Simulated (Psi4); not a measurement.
**CH6N2 (methylhydrazine) at HF/cc-pVDZ**

What is the vertical singlet–triplet gap of CH6N2 (methylhydrazine) at HF/cc-pVDZ? 

The results are computed with Psi4 1.11.

**1. Starting point**

CH6N2: 9 atoms, total charge 0, spin state singlet. SMILES: `CNN`. Geometry: relaxed at PBE0-D4/def2-TZVP. This is one conformer, not always the lowest.

Bond lengths: C1–N2 1.445 Å, N2–N3 1.412 Å, C1–H4 1.102 Å, C1–H5 1.093 Å, C1–H6 1.091 Å, N2–H7 1.015 Å, N3–H8 1.017 Å, N3–H9 1.011 Å. Some angles: C1–N2–N3 110.6°, C1–N2–H7 109.7°, N3–N2–H7 111.5°, N2–C1–H4 114.0°, N2–C1–H5 108.8°, N2–C1–H6 109.0°, N2–N3–H8 112.5°, N2–N3–H9 108.7°, H4–C1–H5 108.3°, H4–C1–H6 107.9°.

**2. Energy and forces at HF/cc-pVDZ**

File job.json:

```json
{
  "schema_name": "qcschema_input",
  "schema_version": 1,
  "molecule": {
    "schema_name": "qcschema_molecule",
    "schema_version": 2,
    "symbols": ["C", "N", "N", "H", "H", "H", "H", "H", "H"],
    "geometry": [-1.19487383, 1.46038035, -0.78782682, 1.16596102, 0.32956824, -0.01322808, 0.73113504, -1.65936851, 1.71058009, -2.53109917, 0.12037555, -1.65728981, -0.7997321, 2.960067, -2.15145319, -2.11441456, 2.29223779, 0.85925847, 2.12877648, -0.2774118, -1.55770124, 0.31161584, -3.31665832, 0.8307236, 2.30263128, -1.9091903, 2.76693699],
    "molecular_charge": 0,
    "molecular_multiplicity": 1,
    "fix_symmetry": "c1"
  },
  "driver": "gradient",
  "model": {
    "method": "scf",
    "basis": "cc-pVDZ"
  },
  "keywords": {
    "puream": true,
    "e_convergence": 1e-09,
    "d_convergence": 1e-08,
    "scf_type": "pk",
    "scf_properties": ["MULLIKEN_CHARGES", "QUADRUPOLE", "MAYER_INDICES"]
  }
}
```

Run with:

```
$ psi4 --qcschema job.json -n 1 --memory 1600MB
```

stdout, shortened:

```text
[...]
  Running in c1 symmetry.
[...]
  Nuclear repulsion =   84.563479771098315
[...]
  Multiplicity = 1
[...]
  Nalpha       = 13
  Nbeta        = 13
[...]
    Number of basis functions: 72
[...]
   @RHF iter   1:  -150.12667532164585   -5.15285e-01   5.40598e-03 DIIS/ADIIS
[...]
   @RHF iter  11:  -150.21866727538219   -1.66835e-11   8.85070e-09 DIIS
[...]
    Orbital Energies [Eh]
    ---------------------
    Doubly Occupied:
       1A    -15.563868     2A    -15.561998     3A    -11.240659
       4A     -1.267958     5A     -1.044037     6A     -0.868864
       7A     -0.684704     8A     -0.663233     9A     -0.594486
      10A     -0.545946    11A     -0.520000    12A     -0.403816
      13A     -0.373505
[...]
  @RHF Final Energy:  -150.21866727538219
   => Energetics <=
    Nuclear Repulsion Energy =             84.5634797710983150
    One-Electron Energy =                -370.8981480867901155
    Two-Electron Energy =                 136.1160010403096408
    Total Energy =                       -150.2186672753821881
[...]
 Multipole Moments:
 ------------------------------------------------------------------------------------
     Multipole            Electronic (a.u.)      Nuclear  (a.u.)        Total (a.u.)
 ------------------------------------------------------------------------------------
 L = 1.  Multiply by 2.5417464519 to convert [e a0] to [Debye]
 Dipole X            :          1.3099031           -1.0950102            0.2148929
 Dipole Y            :         -0.5240293            0.0165727           -0.5074566
 Dipole Z            :          0.7986702           -1.3188372           -0.5201671
 Magnitude           :                                                    0.7578027
 L = 2.  Multiply by 1.3450342976 to convert [e a0^2] to [Debye ang]
 Quadrupole XX       :        -56.5913563           42.1933606          -14.3979958
 Quadrupole XY       :         27.9910215          -29.6713465           -1.6803250
[...]
  Mulliken Charges: (a.u.)
   Center  Symbol    Alpha    Beta     Spin     Total
       1     C     2.94376  2.94376  0.00000  0.11249
       2     N     3.64534  3.64534  0.00000 -0.29068
       3     N     3.58536  3.58536  0.00000 -0.17072
       4     H     0.50107  0.50107  0.00000 -0.00214
       5     H     0.48905  0.48905  0.00000  0.02191
       6     H     0.47977  0.47977  0.00000  0.04046
       7     H     0.45389  0.45389  0.00000  0.09222
       8     H     0.45517  0.45517  0.00000  0.08966
       9     H     0.44660  0.44660  0.00000  0.10680
   Total alpha = 13.00000, Total beta = 13.00000, Total charge =  0.00000
[...]
  -Total Gradient:
     Atom            X                  Y                   Z
    ------   -----------------  -----------------  -----------------
       1        0.001260812150    -0.000648870288     0.000146204087
       2       -0.003413478533     0.006000744340     0.002940355309
       3       -0.001949240880     0.002400642416     0.000718248879
       4       -0.001398612634    -0.000724733307    -0.000580257244
       5        0.000319935721     0.000395857072    -0.000290073857
       6       -0.000257415430     0.000346969769     0.000912750709
       7        0.004125220107    -0.001446016337    -0.006100318269
       8       -0.003714297054    -0.006552711235    -0.002899404888
       9        0.005027076553     0.000228117570     0.005152495275
[...]
```

Run time: 13 s. Hardware: 1 thread of Intel Xeon Platinum 8259CL at 2.50GHz (Skylake/Cascade Lake), shared host; peak memory 0.27 GiB.

**3. The triplet**

File calc.py:

```python
import psi4

psi4.set_memory(1600000000)
psi4.set_num_threads(1)
psi4.set_output_file('ch6n2.out', False)

m = psi4.geometry("""
0 3
C     -0.632300     0.772800    -0.416900
N      0.617000     0.174400    -0.007000
N      0.386900    -0.878100     0.905200
H     -1.339400     0.063700    -0.877000
H     -0.423200     1.566400    -1.138500
H     -1.118900     1.213000     0.454700
H      1.126500    -0.146800    -0.824300
H      0.164900    -1.755100     0.439600
H      1.218500    -1.010300     1.464200
units angstrom
symmetry c1
no_reorient
no_com
""")

options = {'basis': 'cc-pVDZ', 'reference': 'uhf', 'puream': True, 'e_convergence': 1e-09, 'd_convergence': 1e-08, 'scf_type': 'pk', 'maxiter': 100}
psi4.set_options(options)

e_tot, wfn = psi4.gradient("hf", return_wfn=True)
print('gradient / Eh bohr^-1')
print(e_tot.np.round(6))
print(f'energy = {wfn.energy():.10f} Eh')
```

Run with:

```
$ python calc.py
```

ch6n2.out, shortened:

```text
[...]
  Running in c1 symmetry.
[...]
  Nuclear repulsion =   84.563479744097521
[...]
  Multiplicity = 3
[...]
  Nalpha       = 14
  Nbeta        = 12
[...]
    Number of basis functions: 72
[...]
   @UHF iter   1:  -149.86914883454125   -2.57758e-01   5.02909e-03 DIIS/ADIIS
[...]
   @UHF iter  20:  -149.99407934320223   -2.47269e-12   5.55158e-09 DIIS
[...]
   @S^2 Observed:                2.013876083E+00
[...]
  @UHF Final Energy:  -149.99407934320223
   => Energetics <=
    Nuclear Repulsion Energy =             84.5634797440975206
    One-Electron Energy =                -369.0052420321141540
    Two-Electron Energy =                 134.4476829448144315
    Total Energy =                       -149.9940793432022303
  UHF NO Occupations:
  HONO-2 :   12  A 1.9976504
  HONO-1 :   13  A 1.0000000
[...]
 Multipole Moments:
 ------------------------------------------------------------------------------------
     Multipole            Electronic (a.u.)      Nuclear  (a.u.)        Total (a.u.)
 ------------------------------------------------------------------------------------
 L = 1.  Multiply by 2.5417464519 to convert [e a0] to [Debye]
 Dipole X            :         -6.2003698            5.4082072           -0.7921626
 Dipole Y            :          0.9180970           -0.6768999            0.2411971
 Dipole Z            :         -5.3119434            6.2449779            0.9330345
 Magnitude           :                                                    1.2474979
[...]
  -Total Gradient:
     Atom            X                  Y                   Z
    ------   -----------------  -----------------  -----------------
       1        0.007228891627    -0.040662211327    -0.014294067477
       2        0.105434398249     0.044390841198    -0.052801591707
       3       -0.004109527495    -0.031599074128    -0.036143779334
       4       -0.017791588531     0.006388539188    -0.003580101090
       5       -0.003170764365     0.004569347174     0.001679493314
       6        0.000000204301     0.002682684190     0.000489875218
       7       -0.075295099544     0.021427007805     0.075730070578
       8       -0.009831320327    -0.009047188068     0.019632680647
       9       -0.002465193915     0.001850053969     0.009287419849
[...]
```

Standard output:

```text
gradient / Eh bohr^-1
[[ 0.007229 -0.040662 -0.014294]
 [ 0.105434  0.044391 -0.052802]
 [-0.00411  -0.031599 -0.036144]
 [-0.017792  0.006389 -0.00358 ]
 [-0.003171  0.004569  0.001679]
 [ 0.        0.002683  0.00049 ]
 [-0.075295  0.021427  0.07573 ]
 [-0.009831 -0.009047  0.019633]
 [-0.002465  0.00185   0.009287]]
energy = -149.9940793432 Eh
```

Run time: 12 s. Hardware: 1 thread of Intel Xeon Platinum 8259CL at 2.50GHz (Skylake/Cascade Lake), shared host; peak memory 0.28 GiB.

**4. Results**

Level: HF/cc-pVDZ.

| quantity | value |
| --- | --- |
| singlet: total energy | -150.21867 Eh |
| singlet: dipole moment | 1.93 D |
| singlet: HOMO energy | -10.16 eV |
| singlet: LUMO energy | 4.95 eV |
| singlet: HOMO–LUMO gap | 15.11 eV |
| singlet: largest force on an atom | 0.415 eV/Å |
| triplet: total energy | -149.99408 Eh |
| triplet: dipole moment | 3.17 D |
| triplet: HOMO energy (highest over α and β) | -2.32 eV |
| triplet: LUMO energy (lowest over α and β) | 1.05 eV |
| triplet: ⟨S²⟩ | 2.014 |
| triplet: largest force on an atom | 6.479 eV/Å |
| vertical energy of the triplet above the singlet | 6.111 eV |

What this shows: At this shape the triplet lies 6.11 eV (141 kcal/mol) above the singlet. The largest force (singlet) is 0.42 eV/Å: the shape isn't a stationary point for this species at this level.
